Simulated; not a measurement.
Breaking the Si1–Si2 bond in Si2H6 (SMILES [SiH3][SiH3]) (multiplicity 1 held, fragments rigid). Energies count from the point at 2.344 Å.
Geometry at that point (charge 0, multiplicity 1):
```csv
atom,x (Å),y (Å),z (Å)
Si,-1.1682,0.0953,-0.0150
Si,1.1682,-0.0953,0.0150
H,-1.7482,-0.8430,-1.0066
H,-1.5671,1.4766,-0.3797
H,-1.7275,-0.2222,1.3216
H,1.5671,-1.4766,0.3797
H,1.7482,0.8430,1.0066
H,1.7275,0.2222,-1.3216
```

Restricted levels (R-, RO-) in cc, def2 and unpolarised 6-31G sets keep to the state of the molecule at rest. Active spaces are followed from a long bond inwards. Levels need not reach the same state.

Correlated levels freeze the cores.

Programs: an electronic-structure code (Gaussian orbitals).

**Question.** Give the energy at R = 7.502 Å at the level R-MP2/cc-pV(D+d)Z.

**Answer.** 305 kJ/mol

Doubts at one or more of the structures used: a restricted determinant that unrestricted orbitals would lower (R-MP2/cc-pV(D+d)Z).

The program is a first-principles code.
